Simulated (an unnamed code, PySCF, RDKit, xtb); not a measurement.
Pair of molecules: C2H4 (SMILES C=C) (first 6 atoms) with CH2O (SMILES C=O); geometry from B3LYP-D3(BJ)/def2-TZVP, rigid monomers moved along the line of their centres of mass till C2···C7 is 4.55 Å.
(charge 0, multiplicity 1):
```xyz
10

C     -0.641    -0.470     0.315
C      0.209     0.545     0.246
H     -0.354    -1.423     0.740
H     -1.656    -0.389    -0.057
H     -0.074     1.498    -0.184
H      1.225     0.460     0.613
C      0.070     0.111     4.775
O      0.962    -0.604     5.140
H      0.227     1.182     4.548
H     -0.965    -0.257     4.647
```

| level | interaction energy (kJ/mol) | minus MP2/CBS(aug-cc-pVDZ, aug-cc-pVTZ) + ΔCCSD(T)/aug-cc-pVDZ | cost |
|---|---|---|---|
| MMFF94 | -3.0 | -0.1 | - |
| UFF | -1.6 | 1.2 | - |
| GFN-FF | -1.6 | 1.2 | - |
| GFN1-xTB | -1.4 | 1.4 | - |
| HF/STO-3G (no counterpoise) | -0.4 | 2.4 | - |
| BP86/6-31G* (no counterpoise) | -0.9 | 1.9 | - |
| r2SCAN/def2-TZVPPD | -2.2 | 0.6 | ×1 |
| r2SCAN-D3(BJ)/def2-TZVPPD | -3.1 | -0.3 | ×1 |
| B3LYP/6-31G* | -1.0 | 1.8 | - |
| B3LYP/6-31G* (no counterpoise) | -1.5 | 1.4 | - |
| B3LYP/6-311+G** (no counterpoise) | -1.4 | 1.4 | - |
| PBE0-D4/def2-TZVPPD | -3.2 | -0.4 | ×1 |
| SCS-MP2/aug-cc-pVDZ | -2.5 | 0.4 | - |
| MP2/CBS(aug-cc-pVDZ, aug-cc-pVTZ) + ΔCCSD(T)/aug-cc-pVDZ | -2.8 | 0.0 | ×9 |

 The comparison column counts from a level with limits of its own.

The rows run from -3.2 (PBE0-D4/def2-TZVPPD) to -0.4 kJ/mol (HF/STO-3G (no counterpoise)). The dispersion term adds -0.9 in r2SCAN-D3(BJ).

Counterpoise-corrected where a basis set is named; no monomer relaxation. Rows marked so take none. RDKit's UFF carries no charges.

Frozen-core correlation. CBS: X⁻³ extrapolation of the correlation energy, Hartree–Fock from the larger set. Rows in 6-311+G**, 6-31G*, STO-3G carry no dispersion term and start afresh at each structure (6-31G* with six Cartesian d functions).

Programs: the unnamed code with Gaussian orbitals; PySCF for 6-311+G** rows, 6-31G* rows, STO-3G rows, the dispersion terms; RDKit for the force fields; xtb for the GFN methods. Values without a source in brackets are computed.

Costs are rough ratios of core time to PBE/def2-TZVPPD (about 8 s over the structures, on one shared machine); a dash marks a level with no comparable run of its own.
